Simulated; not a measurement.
Someone proposes this structure and relaxes it. [chlorine]+, multiplicity 2.

```xyz
2

Cl     1.0086    -0.0068     0.0046
Cl    -1.0086     0.0068    -0.0046
```
Charge +1, spin multiplicity 2.

### Question
Describe the outcome of relaxing it with PBE/6-31G, unrestricted as run.

### Answer
After 4 energy evaluations the energy has fallen by 12.60 kJ/mol and the intended bonds are there. The end point (D∞h): minimum.

Final geometry:
Bond lengths (Å): Cl1–Cl2 2.137.

No other multiplicity that converged ends lower. At the end point <S²> = 0.75. Bonds are judged by distance (1.2 times the sum of covalent radii, 1.32 for bridging hydrogen, 1.5 where pieces are held stiffly; atoms across a flat four-ring of two O, N, S or halogen bridges, and doubly bridged s-block atoms, are not joined).
